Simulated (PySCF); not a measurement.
Molecule: `F/C(Cl)=C\[S-]`, [C2HClFS]-.

Geometry (Å), atoms numbered from 1 in this order:
```xyz
6

F     0.670    1.677   -0.062
C     0.532    0.326   -0.012
Cl    2.108   -0.446    0.027
C    -0.613   -0.366    0.006
S    -2.185    0.260   -0.026
H    -0.510   -1.448    0.046
```

Total charge -1.

Frames of a GFN2-xTB Langevin trajectory at 600 K; GIAO PBE0/pcSseg-1 shieldings in PySCF, gas phase, non-relativistic; equivalent atoms averaged within each frame.

Referencing at the same level of theory: ¹⁹F (170.95 ppm) vs CFCl3; ¹³C (186.93 ppm), ¹H (31.72 ppm) vs TMS; ³⁵Cl (949.78 ppm) against HCl; ³³S (503.73 ppm) vs CS2. The references are static minima.

Question: How do the shifts (ppm) fluctuate along the trajectory?

Answer: 
```csv
time (fs),F1,C4,C2,Cl3,S5,H6
250,-109.1,158.2,149.8,249,96,7.62
425,-103.1,135.3,145.1,242,10,6.11
625,-103.2,144.9,133.4,235,30,7.51
800,-105.7,145.2,143.8,197,18,5.57
1000,-138.9,148.5,140.0,206,3,8.26
mean of frames,-112.0,146.4,142.4,226,31,7.01
standard deviation,15.2,8.2,6.2,23,38,1.13
```

5 frames give an uncertainty of the mean of about the standard deviation over 2.2 at best, since frames this close in time may not be independent; classical motion lacks zero-point vibration, and the reference would need the same averaging.

Run times: 5 timed runs behind this (PBE0/pcSseg-1 NMR shielding; inputs of 6 atoms) took 4.5 to 7.2 s of wall time each (median 4.5 s), on one thread of Intel Xeon Platinum 8488C. The hosts were shared with other jobs, which can slow a run.
